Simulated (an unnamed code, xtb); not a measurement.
## Relative energy of two isomers of C2H3Al

We compare a, `C#[C][AlH2]`, a singlet, with b, `C=[CH][Al]`, a singlet. Both are isolated molecules in the gas phase, relaxed with r2SCAN-D4/def2-TZVP.

Energies in hartree; the thermal terms are from r2SCAN-D4/def2-TZVP harmonic frequencies (ideal gas, rigid rotor, one conformer each, 600 K, 1 atm) and include the zero-point energy:

|  | a | b |
| --- | --- | --- |
| E, CCSD(T)/def2-TZVPP | −319.795510 | −319.807032 |
| zero-point energy | 0.031421 | 0.040034 |
| H(600 K) − E | 0.046939 | 0.053370 |
| G(600 K) − E | −0.029025 | −0.020539 |

Work out ΔE, ΔE₀, ΔH and ΔG for a → b in kcal/mol (1 Eh = 627.51 kcal/mol) and the equilibrium ratio [b]/[a].

1. ΔE = −319.807032 − (−319.795510) = −0.011522 Eh = −7.23 kcal/mol.
2. ΔE₀ = ΔE + ΔZPE = −0.011522 + (+0.008613) Eh = −1.83 kcal/mol.
3. ΔH = ΔE + (+0.006431) Eh = −3.19 kcal/mol.
4. ΔG = ΔE + (+0.008486) Eh = −1.91 kcal/mol, so ΔS = (ΔH − ΔG)/T = −9.0 J/(mol K).
5. kT = 1.9001 mEh, so K = [b]/[a] = exp(−ΔG/kT) = exp(+1.60) ≈ 4.9.

Structure b is favoured at this temperature. An error of 1 kcal/mol in ΔG would change K by a factor of 2.3. GFN2-xTB, HF/STO-3G gave ΔE the other sign. Mirror images and further conformers aren't counted.

As drawn, b has 1 C=C, 2 C–H in place of 1 C≡C, 2 Al–H.

Other levels gave ΔE = +31.2 (GFN2-xTB); +9.5 (HF/STO-3G, GFN2-xTB geometries); −8.8 (r2SCAN-D4/def2-SVP, GFN2-xTB geometries); −6.3 (r2SCAN-D4/def2-TZVP); −3.2 (HF/def2-TZVPP); −3.5 (MP2/def2-TZVPP) kcal/mol. The correlated steps freeze 7 core orbitals. Programs: unnamed code, xtb 6.7.1.

Wall times with 6 atoms in the input: unnamed code (10 runs), 0.19 to 89 s each. They ran on 2 threads of Intel Xeon at 2.5 GHz (Skylake/Cascade Lake). The hosts were shared, and the unnamed code was a development build.
